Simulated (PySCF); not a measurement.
Isomers of C4H6O2, one GFN2-xTB conformer each. Single-point energies are computed at PBE0/pcSseg-1 (PySCF, gas phase, no added dispersion term), electronic only.

| SMILES | GFN2-xTB relative energy (kcal/mol) |
| --- | --- |
| C[C@H]1CC(=O)O1 | 0.0 |
| C=CC(=O)OC | 13.9 |

Conformers: `[CH2:1]=[CH:2][C:3](=[O:4])[O:5][CH3:6]` with C1–C2–C3–O4 0°, C2–C3–O5–C6 180°.

Task: What does PBE0/pcSseg-1 give for the same structures?

Result: 
```tsv
SMILES	PBE0/pcSseg-1 E (Eh)	PBE0/pcSseg-1 (kcal/mol)	GFN2-xTB (kcal/mol)	point group
C[C@H]1CC(=O)O1	-306.10210	0.0	0.0	C1
C=CC(=O)OC	-306.08905	8.2	13.9	Cs
```

Both levels put the same isomer lowest. As drawn, the lower has a four-membered ring, which the higher lacks; the higher has a C=C bond outside aromatic rings, which the lower lacks.

Task: Which frontier levels, dipoles and rotational constants go with these structures?

Result: 
```
         SMILES  HOMO (eV, PBE0/pcSseg-1)  LUMO (eV)  dipole (D)      A, B, C (MHz)
C[C@H]1CC(=O)O1                     -8.08       0.29        4.47   9382, 2720, 2406
     C=CC(=O)OC                     -8.08      -1.33        1.56  10401, 2338, 1932
```

Cost: of two timed runs behind this (PBE0/pcSseg-1 NMR shielding; inputs of 12 atoms), the shorter took 8.4 s of wall time and the longer 16 s, on one thread (processor not recorded).
